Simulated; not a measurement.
# Molecular dynamics of F$_{2}$H$_{2}$Si

Input:

```yaml
crystal:
  periodic: [false, false, false]
  atoms:
    - { symbol: Si, position_ang: [0.011091, -0.018722, -0.014981] }
    - { symbol: F, position_ang: [-0.008509, 0.014891, 1.637324] }
    - { symbol: H, position_ang: [1.397745, -0.014375, -0.502376] }
    - { symbol: F, position_ang: [-0.774232, 1.341591, -0.529247] }
    - { symbol: H, position_ang: [-0.685895, -1.217385, -0.50262] }
basis:
  gaussian: { orbitals: STO-3G }
hamiltonian:
  xc: pbe
  dispersion: d4
md:
  timestep: 0.5
  n_steps: 100
  ensemble: nvt_langevin
  temperature: 1000.0
  initial_velocities: maxwell_boltzmann
  seed: 717859
  friction: 0.02
  temperature_schedule:
    - { n_steps: 25, end_temperature: 1000.0 }
    - { n_steps: 75, end_temperature: 2000.0 }
```

Command:

```bash
$ dft run input.yaml --threads 1 --pin off --max-ram 2048MiB --backend cpu --events-out ev --progress --plain --runs-dir out
```

It starts from a relaxed structure.

Output, in part (step lines, the closing report, with atoms numbered from 0):

```
md step     0: t =     0.00 fs  T =   800.0 K (target 1000.0 K)  F+E_penalty+E_count = -13164.30259375 eV  E_kin = 0.517040 eV  (21 SCF iters)
[... lines left out ...]
Total energy: -13163.67799455 eV, -483.7562436382 hartree
Atom 0 at    -0.202224    -0.139951     0.020069 Å, force     0.522552    -1.911639    -4.270094 eV/Å
Atom 1 at     0.620937     0.115655     1.384582 Å, force     0.135499     0.310944     1.368549 eV/Å
Atom 2 at     0.939919    -0.245408    -1.111279 Å, force    -1.588828    -0.112983     1.645763 eV/Å
Atom 3 at    -1.027866     1.206534    -0.543868 Å, force    -0.064469    -0.606143     0.860995 eV/Å
Atom 4 at    -1.024899    -1.543092    -0.028348 Å, force     0.995246     2.319821     0.394786 eV/Å
Dipole moment:    -0.087411    -0.068366     0.092272 e Å
```

The steps, from the saved trajectory:

```tsv
time (fs)	T (K)	potential energy less start (eV)
0.0	800	0.000
1.5	801	0.044
3.0	794	0.119
4.5	704	0.134
6.0	840	0.168
7.5	716	0.257
9.0	439	0.334
10.5	453	0.364
12.0	653	0.349
13.5	710	0.330
15.0	834	0.328
16.5	700	0.303
18.0	1003	0.166
19.5	1234	0.087
21.0	1019	0.140
22.5	821	0.196
24.0	622	0.195
25.5	768	0.132
27.0	746	0.117
28.5	747	0.197
30.0	804	0.229
31.5	1477	0.150
33.0	1388	0.195
34.5	1061	0.410
36.0	754	0.513
37.5	953	0.410
39.0	1356	0.246
40.5	1340	0.255
42.0	1236	0.471
43.5	1228	0.460
45.0	1699	0.243
46.5	1683	0.273
48.0	1324	0.498
49.5	676	0.631
```

The run went to its last step. The schedule's set-point averaged 1667 K over the second half and the system 1110 K, so it lags behind the ramp. A run of 0.05 ps of so small a system gives no equilibrium averages. Limits of this set-up: minimal basis.

The same pairs are bonded in the first frame and the last. Pairs count as bonded within 1.25 times the sum of covalent radii (0.12 Å more for H–H).

Last frame:

```xyz
5
Properties=species:S:1:pos:R:3
Si -0.202 -0.140 0.020
F 0.621 0.116 1.385
H 0.940 -0.245 -1.111
F -1.028 1.206 -0.544
H -1.025 -1.543 -0.028
```

The run took 40 s on 1 thread of Intel(R) Xeon(R) Platinum 8488C (Sapphire Rapids) (shared host), peak memory 0.09 GiB.
